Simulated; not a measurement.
in.yaml

```yaml
crystal:
  periodic: [false, false, false]
  atoms:
    - {symbol: Ge, position_ang: [0.000000, 0.061740, -0.935333]}
    - {symbol: C, position_ang: [0.000000, 0.061740, -1.235333]}
    - {symbol: N, position_ang: [0.000000, 0.040290, -2.393320]}
    - {symbol: H, position_ang: [0.000000, 1.289585, 1.425554]}
basis:
  gaussian: {orbitals: cc-pVDZ}
total_charge: 1
magnetization: {spin_polarized: false, initial_magnetization: 1}
hamiltonian: {xc: {name: PBE}}
correlation: {method: ccsd, electrons: outside_noble_gas, diis_vectors: 1}
```

```sh
$ dft run in.yaml --threads 1 --pin off --events-out ev --progress --plain --max-ram 2393MiB
```

Q: What does the program do with this input?

A: Converged. The input was made wrong on purpose (atoms on top of each other), so the run isn't a sound calculation of what was asked.
```
641 factors; integrals over basis functions are off by at most 8.8e-4 eV
mean field evaluation 1: about -57147.1211 eV, gradient 1.4e2 eV
mean field evaluation 2: about -57147.0571 eV, gradient 1.4e2 eV
mean field evaluation 4: about -57187.7048 eV, gradient 5.2e1 eV
mean field evaluation 8: about -57199.6239 eV, gradient 2.9e0 eV
mean field evaluation 16: about -57199.6750 eV, gradient 1.4e-2 eV
mean field evaluation 32: about -57158.6498 eV, gradient 6.2e1 eV
mean field evaluation 64: about -57166.0041 eV, gradient 2.2e1 eV
a density is far from that of the atoms, so the factors are made again for it
729 factors; integrals over basis functions are off by at most 5.0e-4 eV
mean field evaluation 96: about -57199.6749 eV, gradient 1.3e-4 eV
mean field evaluation 128: about -57180.6260 eV, gradient 2.3e1 eV
mean field -57199.67493361 eV, -2102.0492824781 hartree, gradient 1.2e-6 eV, S^2 0.750000; 1 other end points of the search recorded, 0 dependent functions left out
mean field evaluation 160: about -57152.1178 eV, gradient 1.5e-1 eV
...
cycle  12  -7.54701101 eV  change   -1.0e-4 eV  update   2.0e-4
cycle  13  -7.54689716 eV  change    1.1e-4 eV  update   1.6e-4
cycle  14  -7.54700552 eV  change   -1.1e-4 eV  update   1.0e-4
cycle  15  -7.54694910 eV  change    5.6e-5 eV  update   8.1e-5
cycle  16  -7.54698548 eV  change   -3.6e-5 eV  update   5.8e-5
cycle  17  -7.54696286 eV  change    2.3e-5 eV  update   5.1e-5
cycle  18  -7.54698903 eV  change   -2.6e-5 eV  update   3.6e-5
cycle  19  -7.54697080 eV  change    1.8e-5 eV  update   2.8e-5
cycle  20  -7.54698515 eV  change   -1.4e-5 eV  update   1.8e-5
cycle  21  -7.54697825 eV  change    6.9e-6 eV  update   1.6e-5
Total energy: -57158.79084294 eV, -2100.5468198583 hartree
```

Cost: the CCSD/cc-pVDZ run behind this (4 atoms in its input) took 29 s of wall time on one thread of Intel Xeon at 2.5 GHz. The host was shared, and the program was a development build.
